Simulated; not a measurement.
A first try at a ladder of basis sets of AlH5OSi, SMILES [OH][AlH][SiH3], using the program through its Python package.

Script `run_basis.py`:
```python
"""How the energy of AlH5OSi converges with the basis."""

import dft

GEOMETRY = """
O    -2.07320    0.70980   -0.69920
Al   -0.33420    0.93290   -0.36000
Si    0.81310   -0.81710    0.67930
H    -2.08200    0.36020   -1.61740
H     0.43540    2.26930   -0.78800
H     1.41580   -0.31970    1.95830
H     1.95520   -1.27790   -0.18460
H    -0.03790   -1.91470    0.95580
"""


def main() -> None:
    mol = dft.Crystal.molecule()
    for line in GEOMETRY.strip().splitlines():
        symbol, *xyz = line.split()
        mol = mol.atom(symbol, [float(v) for v in xyz])

    calc = mol.calculation().correlation("mp2")

    energies = {}
    for basis in ["cc-pVDZ", "cc-pVTZ"]:
        report = calc.basis(gaussian=basis).report
        size = report["n_frozen"] + report["n_occupied"][0] + report["n_virtual"][0]
        energies[basis] = (report["reference_energy_ev"] / 27.211386246, report["free_energy_ev"] / 27.211386246)
        print(f"{basis:14s} {size:4d} orbitals  reference {energies[basis][0]:14.6f} Ha  total {energies[basis][1]:14.6f} Ha")

    # two-point extrapolation: the basis-set error of the correlation energy falls as X^-3
    small, large = (energies[b][1] - energies[b][0] for b in ("cc-pVDZ", "cc-pVTZ"))
    limit = (3 ** 3 * large - 2 ** 3 * small) / (3 ** 3 - 2 ** 3)
    print(f"correlation energy: {small:.6f} and {large:.6f} Ha, extrapolated {limit:.6f} Ha")
    print(f"share caught by the larger set: {100 * large / limit:.1f} %")


if __name__ == "__main__":
    main()
```

```console
$ python run_basis.py
Traceback (most recent call last):
  File "run_basis.py", line 40, in <module>
    main()
    ~~~~^^
  File "run_basis.py", line 27, in main
    report = calc.basis(gaussian=basis).report
             ^^^^^^^^^^^^^^^^^^^^^^^^^^^^^^^^^
AttributeError: 'Calculation' object has no attribute 'report'
$ echo $?
1
```

Why does it end like this?

The fault: the calculation is never run. Mended:

```diff
--- before
+++ after
@@ -26,3 +26,3 @@
     for basis in ["cc-pVDZ", "cc-pVTZ"]:
-        report = calc.basis(gaussian=basis).report
+        report = calc.basis(gaussian=basis).run(threads=1, backend="cpu").report
         size = report["n_frozen"] + report["n_occupied"][0] + report["n_virtual"][0]
```

After the fix:

Running `python run_basis.py` prints:
```text
cc-pVDZ          75 orbitals  reference    -608.642546 Ha  total    -609.004529 Ha
cc-pVTZ         168 orbitals  reference    -608.700518 Ha  total    -609.157562 Ha
correlation energy: -0.361983 and -0.457044 Ha, extrapolated -0.497070 Ha
share caught by the larger set: 91.9 %
```

Notes:
- The drop along the ladder measures the basis error, and is no property of the molecule.
- The geometry is a force-field or estimated start, not a minimum of this method, and the last set is no limit. Much of the fall in a total is atomic energy, which cancels in bond and reaction energies.
- Inner cores stay frozen, so this is valence correlation.
- For Al to Cl the sets with a tight d function, cc-pV(X+d)Z, are usual.
- An extrapolation from small basis sets is rough.
- Finished in 3.4 s on 1 thread of Intel(R) Xeon(R) Platinum 8488C (Sapphire Rapids), with other jobs on the host, peak memory 0.34 GiB.

(Lines on the test bed's own set-up are left out of the output.)
